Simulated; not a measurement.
# Cost against result

The pair of CO2 (SMILES O=C=O, atoms 1–3) and CH3Cl (SMILES CCl, atoms 4–8), both closed shells, in one local arrangement (a lower one may exist), relaxed at PBE0-D4/def2-TZVP:

O1  (0.045, 1.300, -2.851)
C2  (0.266, 0.275, -2.366)
O3  (0.493, -0.761, -1.901)
C4  (-0.133, -0.294, 1.489)
Cl5  (-0.463, 1.264, 0.703)
H6  (-1.047, -0.638, 1.968)
H7  (0.650, -0.147, 2.230)
H8  (0.189, -1.000, 0.728)
(Å)

Interaction energies are counterpoise-corrected; the time is that of the whole pair.

Basis: as named in each row; cores frozen in the correlated methods. B3LYP uses VWN-RPA correlation. Extrapolation: Hartree–Fock as exp(−7.88 √X), correlation as X^−2.97.

Times are rough, for one single point on 4 threads of a shared host (Arm Neoverse V1).

The estimate by CCSD(T) at an estimated basis limit (MP2 extrapolated from triple and quadruple zeta, plus CCSD(T) − MP2 in triple zeta) is -0.102 eV.

| method | basis | time (s) | interaction energy (eV) | method less estimate |
| --- | --- | --- | --- | --- |
| HF | STO-3G | under 1 | -0.023 | 0.078 |
| PBE-D4 | STO-3G | under 1 | -0.072 | 0.030 |
| SPW92 | def2-SVP | under 1 | -0.139 | -0.037 |
| PBE-D4 | def2-SVP | under 1 | -0.101 | 0.001 |
| B3LYP-D4 | 6-31G | under 1 | -0.120 | -0.019 |
| PBE0-D4 | def2-SVP | under 1 | -0.104 | -0.002 |
| PBE-D4 | def2-TZVPPD | 2 | -0.102 | -0.001 |
| revPBE-D4 | def2-TZVPPD | 2 | -0.087 | 0.015 |
| BLYP-D4 | def2-TZVPPD | 2 | -0.094 | 0.007 |
| CCSD(T) | def2-SVP | 2 | -0.051 | 0.051 |
| wB97M-V | def2-SVP | 3 | -0.105 | -0.003 |
| B3LYP-D4 | def2-TZVPPD | 3 | -0.102 | -0.001 |
| HSE06-D4 | def2-TZVPPD | 3 | -0.099 | 0.002 |
| PBE0-D4 | def2-TZVPPD | 3 | -0.100 | 0.001 |
| r2SCAN-D4 | def2-TZVPPD | 4 | -0.103 | -0.001 |
| B2PLYP | def2-TZVPPD | 6 | -0.058 | 0.043 |
| wB97X-V | def2-TZVPPD | 6 | -0.103 | -0.002 |
| wB97M-V | def2-TZVPPD | 8 | -0.103 | -0.001 |
| B97M-V | def2-TZVPPD | 8 | -0.101 | 0.000 |
| MP2 | def2-QZVPPD | 17 | -0.100 | 0.002 |
| CCSD(T) | def2-TZVPPD | 150 | -0.087 | 0.015 |

No T1 diagnostic of these runs exceeds 0.019.
